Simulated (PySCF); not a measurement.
# Assigning NMR signals

Structure with atom numbers: `[CH3:1][CH2:2][O:3][CH2:4][CH:5]=[O:6]` (H(Xn): hydrogen on atom n).

PySCF calculation with coordinates at the GFN2-xTB level and σ from GIAO-PBE0/pcSseg-1; no solvent, averaged over atoms made equivalent by symmetry, fast rotation or ring inversion, no relativistic terms, one conformer.

References, each an isolated molecule treated in the same way: TMS for $^{13}$C and $^{1}$H.

(1) Assign these signals to the numbered atoms. $^{13}$C{$^{1}$H} NMR (computed): δ 214.7 (CH), 80.7 (CH2), 71.6 (CH2), 18.0 (CH3).

(2) Assign these signals to the numbered atoms. $^{1}$H NMR (400 MHz, computed): δ 10.28 (t, 1H), 4.01 (d, 2H), 3.58 (q, 2H), 1.40 (t, 3H).

Answers

(1) 
| δ (ppm) | atoms | environment | reason |
| --- | --- | --- | --- |
| 214.7 | C5 | aldehyde carbonyl carbon | the double bond to the heteroatom, with no lone-pair donor beside it, deshields it most |
| 80.7 | C4 | sp3 CH2 bonded to O, α to a carbonyl | the inductive effect lowers its shielding |
| 71.6 | C2 | sp3 CH2 bonded to O | the inductive effect lowers its shielding |
| 18.0 | C1 | methyl carbon | saturated and bonded to C and H only |

(2) 
10.28 → H(C5), hydrogen on an aldehyde carbonyl carbon: deshielded by the polar, anisotropic C=O bond
4.01 → H(C4), hydrogen on an sp3 CH2 bonded to O, α to a carbonyl: its carbon carries O, which withdraws density
3.58 → H(C2), hydrogen on an sp3 CH2 bonded to O: its carbon carries O, which withdraws density
1.40 → H(C1), hydrogen on a methyl carbon

Shifts are as computed. Against solution values, carbons near 30 ppm lie about +3 ppm off and those near 130 ppm about +5 ppm. Of 1211 compounds with measured shifts, 218 miss one by over three times the rms of a fit or turn the order of signals round; such compounds aren't used in these exercises. No couplings were computed; multiplicities are counted from neighbouring protons, with m where these are inequivalent, close in shift, in a saturated or five-membered ring or joined by F or P, and br s for small geminal =CH2 splittings.

Time and hardware: the PBE0/pcSseg-1 NMR shielding run behind this (14 atoms in its input) took 29 s of wall time on one thread of Intel Xeon at 2.7 GHz, with a peak memory of 0.69 GiB. The host was shared, so the time is rough.
